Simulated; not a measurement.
Isolated molecules relaxed with PBE0-D4/def2-TZVP; ΔE leaves out vibrations. CCSD(T)/CBS is the MP2 limit (def2-TZVPP, def2-QZVPP) plus CCSD(T) − MP2 in def2-TZVPP, frozen cores. This one scheme is used for every species. Functionals use def2-TZVPP. B3LYP here is the variant with VWN-RPA as its local correlation; programs differ in this. HSE06 is defined as in plane-wave codes. One conformer a species, not always the lowest.

Reaction (hydrogenolysis of a C–C bond): `CC(F)C(F)F` + H₂ → difluoromethane + `CCF`

`CC(F)C(F)F`:

Z-matrix (Å, degrees):
```
C
C 1 1.504
H 1 1.090 2 109.7
H 1 1.091 2 110.0 3 119.5
H 1 1.090 2 110.5 3 -120.3
F 2 1.384 1 110.1 3 60.8
C 2 1.517 1 113.7 3 -179.4
H 2 1.096 1 111.4 3 -58.2
F 7 1.357 2 108.9 1 68.2
F 7 1.352 2 111.1 1 -50.3
H 7 1.094 2 112.1 1 -171.3
```

H₂:

Cartesian coordinates in Å:
```
H -0.268 0.172 0.194
H 0.268 -0.172 -0.194
```

`FCF`:

```xyz
5

F     1.282    0.127   -0.234
C    -0.031   -0.064    0.020
F    -0.681    1.107   -0.162
H    -0.424   -0.798   -0.688
H    -0.147   -0.371    1.064
```

`CCF`:

Z-matrix (Å, degrees):
```
C
C 1 1.504
H 1 1.092 2 110.8
H 1 1.093 2 109.9 3 119.7
H 1 1.091 2 110.8 3 -120.6
F 2 1.386 1 110.1 3 60.3
H 2 1.094 1 111.6 3 179.4
H 2 1.094 1 111.6 3 -58.8
```

```
             level  ΔE (kcal/mol)  difference from CCSD(T)/CBS
           BLYP-D4           -8.3                         -0.6
         r2SCAN-D4           -6.5                          1.2
        r2SCANh-D4           -6.9                          0.8
        r2SCAN0-D4           -7.4                          0.3
            B2PLYP           -9.7                         -2.0
               PBE           -9.1                         -1.4
            revPBE          -11.1                         -3.4
            r2SCAN           -6.9                          0.8
             B3LYP          -11.2                         -3.5
             HSE06           -9.6                         -1.9
             BHLYP          -11.1                         -3.4
RPA@PBE/def2-TZVPP           -7.9                         -0.2
       HF/def2-SVP          -12.0                         -4.3
     CCSD/def2-SVP           -7.1                          0.6
  CCSD(T)/def2-SVP           -6.0                          1.7
     HF/def2-QZVPP          -13.5                         -5.8
       CCSD(T)/CBS           -7.7                            0
```

Largest T1 diagnostic among the species: 0.011.

In def2-TZVPP, CCSD(T) changes the Hartree–Fock value by +5.5 kcal/mol (the triples alone add +1.2 kcal/mol) and MP2 changes it by +5.8 kcal/mol. The D4 term adds +2.3 kcal/mol with B3LYP and +1.2 kcal/mol with PBE0; it sums over pairs of atoms, weighted by their polarisabilities, and B3LYP, whose exchange is more repulsive, gets the larger term. At CCSD(T), def2-SVP lies +1.6 kcal/mol from the extrapolated value and def2-TZVPP −0.2 kcal/mol.

CCSD(T)/CBS has its own doubt, a few kJ/mol and more with outer-core shells, so smaller differences from it don't rank the levels.

Wall-clock times of runs on species here (2 to 11 atoms): CCSD(T)/def2-SVP single point (4 runs), 0.1 to 12 s each on 2 to 4 threads; PBE0-D4/def2-TZVPP single point (4 runs), 0.05 to 3.3 s each on 2 to 4 threads; r2SCAN0-D4/def2-TZVPP single point (4 runs), 0.15 to 6.5 s each on 2 to 4 threads; PBE0-D4/def2-TZVP relaxation (4 runs), 0.15 to 23 s each on 2 to 4 threads; CCSD(T)/def2-QZVPP single point (2 runs), 0.15 to 17 s each on 2 threads; MP2/def2-QZVPP single point (2 runs), 10 to 31 s each on 2 to 4 threads. The processor was Arm Neoverse V1 (where recorded). Some hosts were shared, so the times are rough. The program was a development build.
